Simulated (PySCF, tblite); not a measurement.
# H2S2: protonation, part 2 of 2

tblite 0.8.0 and PySCF 2.14.0. Atoms count from 0. Earlier steps stand in the parts before.

### 16 Single point (H2S2): wavefunction

Geometry: PBE0-D3(BJ)/def2-SVP.

Job settings and geometry (Å):

```
{"job": {"kind": "sp", "xc": "MP2", "basis": "ma-def2-TZVP", "grid": 2}, "charge": 0, "multiplicity": 1}
S     -0.907523     0.460252     0.491330
S      0.906477     0.485054    -0.511434
H     -1.529709    -0.485823    -0.253559
H      1.551168    -0.449653     0.228680
```

With the program's defaults for keys left out, this is: wavefunction single point, frozen core, gas phase.

Standard output:

```text
final grid: 34240 points
cycle   1  E = -796.2208731359  dE = -2.078e-03  |g| = 2.596e-01  |ddm| = 1.493e+00
cycle   2  E = -796.2461072104  dE = -2.523e-02  |g| = 8.897e-02  |ddm| = 2.555e-01
cycle   3  E = -796.2487594642  dE = -2.652e-03  |g| = 2.711e-02  |ddm| = 8.722e-02
cycle   4  E = -796.2492604843  dE = -5.010e-04  |g| = 6.331e-03  |ddm| = 4.364e-02
cycle   5  E = -796.2492908738  dE = -3.039e-05  |g| = 1.600e-03  |ddm| = 1.257e-02
cycle   6  E = -796.2492924144  dE = -1.541e-06  |g| = 4.533e-04  |ddm| = 2.851e-03
cycle   7  E = -796.2492925632  dE = -1.488e-07  |g| = 1.602e-04  |ddm| = 8.822e-04
cycle   8  E = -796.2492925846  dE = -2.143e-08  |g| = 4.884e-05  |ddm| = 3.308e-04
cycle   9  E = -796.2492925885  dE = -3.955e-09  |g| = 1.413e-05  |ddm| = 1.844e-04
converged SCF energy = -796.2492925885
E(HF, exact integrals) = -796.2493717525
E(MP2) = -796.5949528402
```

It took 1.1 s on 1 thread of Arm Neoverse V2, shared host.

### 17 Single point (H3S2+): wavefunction

Geometry: PBE0-D3(BJ)/def2-SVP.

Job settings and geometry (Å):

```
{"job": {"kind": "sp", "xc": "MP2", "basis": "ma-def2-TZVP", "grid": 2}, "charge": 1, "multiplicity": 1}
S     -0.829900     0.324419     0.492794
S      0.847470     0.275166    -0.747141
H     -1.738554    -0.352222    -0.269835
H      1.629275    -0.152240     0.276311
H     -1.334575     1.558626     0.198356
```

With the program's defaults for keys left out, this is: wavefunction single point, frozen core, gas phase.

Standard output:

```text
final grid: 39608 points
cycle   1  E = -796.4573881001  dE =  4.163e-01  |g| = 4.400e-01  |ddm| = 1.556e+00
cycle   2  E = -796.5259365906  dE = -6.855e-02  |g| = 1.940e-01  |ddm| = 5.421e-01
cycle   3  E = -796.5353360094  dE = -9.399e-03  |g| = 4.213e-02  |ddm| = 1.737e-01
cycle   4  E = -796.5362822810  dE = -9.463e-04  |g| = 1.283e-02  |ddm| = 4.860e-02
cycle   5  E = -796.5363850919  dE = -1.028e-04  |g| = 3.590e-03  |ddm| = 1.605e-02
cycle   6  E = -796.5363941560  dE = -9.064e-06  |g| = 9.401e-04  |ddm| = 6.352e-03
cycle   7  E = -796.5363947218  dE = -5.657e-07  |g| = 2.735e-04  |ddm| = 1.712e-03
cycle   8  E = -796.5363947910  dE = -6.920e-08  |g| = 8.206e-05  |ddm| = 6.136e-04
cycle   9  E = -796.5363947980  dE = -7.011e-09  |g| = 2.763e-05  |ddm| = 1.983e-04
converged SCF energy = -796.5363947980
E(HF, exact integrals) = -796.5364657490
E(MP2) = -796.8767752639
```

It took 1.4 s on 1 thread of Arm Neoverse V2, shared host.

### 18 Protonation: MP2/ma-def2-TZVP

This step combines the energies above: geometries from PBE0-D3(BJ)/def2-SVP, zero-point and thermal terms from PBE0-D3(BJ)/def2-SVP.

Job settings and geometry (Å):

```
{"job": {"kind": "pa", "geom": {"xc": "PBE0", "basis": "def2-SVP", "d3": "d3bj", "grid": 1}, "hess": 1, "level": {"xc": "MP2", "basis": "ma-def2-TZVP"}}, "charge": 0, "multiplicity": 1}
S     -0.907523     0.460252     0.491330
S      0.906477     0.485054    -0.511434
H     -1.529709    -0.485823    -0.253559
H      1.551168    -0.449653     0.228680
```

Output (the driver's rows laid out field by field):

```text
protonation site by site, MP2/ma-def2-TZVP // PBE0-D3(BJ)/def2-SVP

row 1
  formula                 H3S2
  charge                  1
  multiplicity            1
  smiles                  S[SH2+]
  kept                    yes
  pieces                  1
  point_group             Cs
  atom                    0
  element                 S
  electronic              739.92
  enthalpy                719.41
  free_energy             691.14
  share_gas               1.0
```

It took 2.5 s on 1 thread of Arm Neoverse V2, shared host.

Energy given off on adding a proton (kJ/mol, gas phase, 298 K for the thermal columns):

```
site  product  electronic  enthalpy  free energy
  S0  S[SH2+]       739.9     719.4        691.1
```

### 19 Single point (H₂S₂): HF/ma-def2-TZVP

Geometry: PBE0-D3(BJ)/def2-SVP.

Job settings and geometry (Å):

```
{"job": {"kind": "sp", "xc": "HF", "basis": "ma-def2-TZVP", "grid": 2}, "charge": 0, "multiplicity": 1}
S     -0.907523     0.460252     0.491330
S      0.906477     0.485054    -0.511434
H     -1.529709    -0.485823    -0.253559
H      1.551168    -0.449653     0.228680
```

Standard output:

```text
final grid: 34240 points
cycle   1  E = -796.2208731359  dE = -2.078e-03  |g| = 2.596e-01  |ddm| = 1.493e+00
cycle   2  E = -796.2461072104  dE = -2.523e-02  |g| = 8.897e-02  |ddm| = 2.555e-01
cycle   3  E = -796.2487594642  dE = -2.652e-03  |g| = 2.711e-02  |ddm| = 8.722e-02
cycle   4  E = -796.2492604843  dE = -5.010e-04  |g| = 6.331e-03  |ddm| = 4.364e-02
cycle   5  E = -796.2492908738  dE = -3.039e-05  |g| = 1.600e-03  |ddm| = 1.257e-02
cycle   6  E = -796.2492924144  dE = -1.541e-06  |g| = 4.533e-04  |ddm| = 2.851e-03
cycle   7  E = -796.2492925632  dE = -1.488e-07  |g| = 1.602e-04  |ddm| = 8.822e-04
cycle   8  E = -796.2492925846  dE = -2.143e-08  |g| = 4.884e-05  |ddm| = 3.308e-04
cycle   9  E = -796.2492925885  dE = -3.955e-09  |g| = 1.413e-05  |ddm| = 1.844e-04
converged SCF energy = -796.2492925885
```

It took 0.26 s on 1 thread of Arm Neoverse V2, shared host.

### 20 Single point (H₃S₂+): HF/ma-def2-TZVP

Geometry: PBE0-D3(BJ)/def2-SVP.

Job settings and geometry (Å):

```
{"job": {"kind": "sp", "xc": "HF", "basis": "ma-def2-TZVP", "grid": 2}, "charge": 1, "multiplicity": 1}
S     -0.829900     0.324419     0.492794
S      0.847470     0.275166    -0.747141
H     -1.738554    -0.352222    -0.269835
H      1.629275    -0.152240     0.276311
H     -1.334575     1.558626     0.198356
```

Standard output:

```text
final grid: 39608 points
cycle   1  E = -796.4573881001  dE =  4.163e-01  |g| = 4.400e-01  |ddm| = 1.556e+00
cycle   2  E = -796.5259365906  dE = -6.855e-02  |g| = 1.940e-01  |ddm| = 5.421e-01
cycle   3  E = -796.5353360094  dE = -9.399e-03  |g| = 4.213e-02  |ddm| = 1.737e-01
cycle   4  E = -796.5362822810  dE = -9.463e-04  |g| = 1.283e-02  |ddm| = 4.860e-02
cycle   5  E = -796.5363850919  dE = -1.028e-04  |g| = 3.590e-03  |ddm| = 1.605e-02
cycle   6  E = -796.5363941560  dE = -9.064e-06  |g| = 9.401e-04  |ddm| = 6.352e-03
cycle   7  E = -796.5363947218  dE = -5.657e-07  |g| = 2.735e-04  |ddm| = 1.712e-03
cycle   8  E = -796.5363947910  dE = -6.920e-08  |g| = 8.206e-05  |ddm| = 6.136e-04
cycle   9  E = -796.5363947980  dE = -7.011e-09  |g| = 2.763e-05  |ddm| = 1.983e-04
converged SCF energy = -796.5363947980
```

Run time: 0.31 s. Hardware: 1 thread of Arm Neoverse V2, shared host.

### 21 Protonation: HF/ma-def2-TZVP

This step combines the energies above: geometries from PBE0-D3(BJ)/def2-SVP, zero-point and thermal terms from PBE0-D3(BJ)/def2-SVP.

Job settings and geometry (Å):

```
{"job": {"kind": "pa", "geom": {"xc": "PBE0", "basis": "def2-SVP", "d3": "d3bj", "grid": 1}, "hess": 1, "level": {"xc": "HF", "basis": "ma-def2-TZVP"}}, "charge": 0, "multiplicity": 1}
S     -0.907523     0.460252     0.491330
S      0.906477     0.485054    -0.511434
H     -1.529709    -0.485823    -0.253559
H      1.551168    -0.449653     0.228680
```

Output (the driver's rows laid out field by field):

```text
protonation site by site, HF/ma-def2-TZVP // PBE0-D3(BJ)/def2-SVP

row 1
  formula                 H3S2
  charge                  1
  multiplicity            1
  smiles                  S[SH2+]
  kept                    yes
  pieces                  1
  point_group             Cs
  atom                    0
  element                 S
  electronic              753.79
  enthalpy                733.28
  free_energy             705.0
  share_gas               1.0
```

Wall time 0.64 s (1 thread of Arm Neoverse V2, shared host).

Energy given off on adding a proton (kJ/mol, gas phase, 298 K for the thermal columns):

```csv
site,product,electronic,enthalpy,free energy
S0,S[SH2+],753.8,733.3,705.0
```

### 22 What came out

What follows sums up all 2 parts.

| quantity | value |
| --- | --- |
| strongest single infrared mode (GFN2-xTB) | 2350 cm⁻¹, 119 km/mol |
| zero-point energy (GFN2-xTB) | 10.2 kcal/mol |
| point group | C2 |
| rotational constants (main isotopes) | 144.76, 6.87, 6.87 GHz |
| proton affinity (−ΔH), S0 (wB97X-D3(BJ)/def2-TZVP) | 739.0 kJ/mol |
| proton affinity (−ΔH), S0 (CCSD(T)/ma-def2-TZVP) | 728.1 kJ/mol |
| proton affinity (−ΔH), S0 (MP2/ma-def2-TZVP) | 719.4 kJ/mol |
| proton affinity (−ΔH), S0 (HF/ma-def2-TZVP) | 733.3 kJ/mol |

All 6 modes are real, so the xTB geometry is a minimum. The strongest single mode, at 2350 cm⁻¹, moves mainly H2 and H3. Unscaled tight-binding wavenumbers are off by several per cent, some by more. Its intensities can rank the bands wrongly. Over 3 steps the energy fell by 0.016 eV; of the close pairs, S0–S1 changed most, 2.045 to 2.073 Å (PBE0/def2-SVP). The proton affinity (−ΔH) at S0 is 739.0 kJ/mol at wB97X-D3(BJ)/def2-TZVP; zero-point and thermal terms move it by -20.5 kJ/mol from the electronic value.
